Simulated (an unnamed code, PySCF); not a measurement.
Gas-phase reaction (SMILES): C1CCCCCC1 + 7 [H][H] (H2) -> 7 C (CH4); energy of full hydrogenation.

Structures are relaxed separately at B3LYP-D3(BJ)/def2-TZVP in the unnamed code, one conformer each, not searched for the lowest. Correlated levels leave the core frozen unless marked. Spin-orbit coupling is left out. No relativistic terms. CBS marks a two-point X^-3 extrapolation of the correlation energy; Hartree-Fock from the larger set. The bracket is a focal-point correction in the basis named. Thermal terms are rigid-rotor harmonic-oscillator values from B3LYP-D3(BJ) frequencies (unnamed code or PySCF) at 298.15 K and 1 atm. 1 Eh = 627.5095 kcal/mol.

```json
[
 {"species": "C1CCCCCC1", "E, RI-MP2/CBS(aug-cc-pVTZ,aug-cc-pVQZ)+[CCSD(T)-MP2]/aug-cc-pVTZ (unnamed code) (Eh)": "-274.80965", "E, r2SCAN-D4/def2-TZVPD (unnamed code + dftd4) (Eh)": "-275.10382", "H - E (Eh)": "0.20676"},
 {"species": "[H][H] (H2)", "E, RI-MP2/CBS(aug-cc-pVTZ,aug-cc-pVQZ)+[CCSD(T)-MP2]/aug-cc-pVTZ (unnamed code) (Eh)": "-1.17524", "E, r2SCAN-D4/def2-TZVPD (unnamed code + dftd4) (Eh)": "-1.17100", "H - E (Eh)": "0.01336"},
 {"species": "C (CH4)", "E, RI-MP2/CBS(aug-cc-pVTZ,aug-cc-pVQZ)+[CCSD(T)-MP2]/aug-cc-pVTZ (unnamed code) (Eh)": "-40.46129", "E, r2SCAN-D4/def2-TZVPD (unnamed code + dftd4) (Eh)": "-40.49957", "H - E (Eh)": "0.04840"}
]
```

Question: Work out ΔE and ΔH at 298.15 K at the first level, then ΔH at the second.

Answer: 
1. ΔE = [7×(-40.46129)] - [(-274.80965) + 7×(-1.17524)] = -0.19270 Eh = -120.9 kcal/mol at RI-MP2/CBS(aug-cc-pVTZ,aug-cc-pVQZ)+[CCSD(T)-MP2]/aug-cc-pVTZ.
2. The terms H - E add up to 0.03852 Eh, so ΔH = (-0.19270 + (0.03852))×627.5095 = -96.7 kcal/mol.
3. At r2SCAN-D4/def2-TZVPD the same steps give ΔE = -123.1 and ΔH = -98.9 kcal/mol, a shift of -2.2 from the first level.
4. Tabulated enthalpies of formation (C1CCCCCC1 -28.2 kcal/mol, CRC Handbook; [H][H] (H2) 0.0 kcal/mol, zero by definition; C (CH4) -17.8 kcal/mol, ATcT 1.112) give ΔH = -96.4, so the errors are -0.3 and -2.5 kcal/mol; the tables hold anharmonic motion, scalar relativity, and any other conformers, which both levels lack, and core correlation, which the frozen-core level lacks. G2/97 and CRC values are older and not checked against later work.
